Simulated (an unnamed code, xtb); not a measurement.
# Relative energy of two isomers of COS2

Structure X: `O=C=S=S`, a singlet. Structure Y: `O=C1SS1`, a singlet. Both are isolated molecules in the gas phase, relaxed with PBE0-D4/def2-TZVP.

X (Å):

```yaml
atoms:
  - { symbol: C, position_ang: [-1.7839, 2.1444, -1.6827] }
  - { symbol: O, position_ang: [-2.3587, 1.6458, -2.5369] }
  - { symbol: S, position_ang: [-0.8889, 2.7937, -0.4985] }
  - { symbol: S, position_ang: [0.8433, 1.8263, -0.7544] }
```

Y (Å):

```tsv
atom	x (Å)	y (Å)	z (Å)
C	0.1409	-0.4402	0.0098
O	1.0975	-1.1232	0.0054
S	-0.4671	1.0804	0.6262
S	-1.4985	-0.3564	-0.5960
```

Task: Which of the two would you expect CCSD(T)/def2-TZVPP electronic energies to favour?

Result: Structure Y; the calculation gives E(Y) − E(X) = −15.2 kcal/mol.

The same difference at several levels:

| level | geometry | E(Y) − E(X) (kcal/mol) | departure from the last row (kcal/mol) | job, with rough time for the two |
| --- | --- | --- | --- | --- |
| PBE0-D4/def2-TZVP | PBE0-D4/def2-TZVP | −15.7 | −0.5 | optimisation, 17 s |
| HF/def2-TZVPP | PBE0-D4/def2-TZVP | −10.1 | +5.1 | part of the CCSD(T) run |
| MP2/def2-TZVPP | PBE0-D4/def2-TZVP | −15.7 | −0.4 | part of the CCSD(T) run |
| CCSD(T)/def2-TZVPP | PBE0-D4/def2-TZVP | −15.2 |  | single point, 26 s |

As drawn, Y has 2 C–S, 1 S–S in place of 1 C=S, 1 S=S. Structure X has no ring, Y a 3-membered ring.

The levels shown agree on the order. The largest departure from CCSD(T)/def2-TZVPP is that of HF/def2-TZVPP, 5.1 kcal/mol. Levels run at GFN2-xTB geometries aren't shown.

With harmonic frequencies from PBE0-D4/def2-TZVP (ideal gas, rigid rotor, one conformer each, 298.15 K, 1 atm): the zero-point term adds +0.3 kcal/mol; ΔH is −15.2 and ΔG −13.9 kcal/mol.

The T1 diagnostic of structure X is large, so the coupled-cluster value is less sure. The correlated steps freeze 12 core orbitals. Programs: unnamed code; the last row on 2 threads of Arm Neoverse V2 on a shared host.
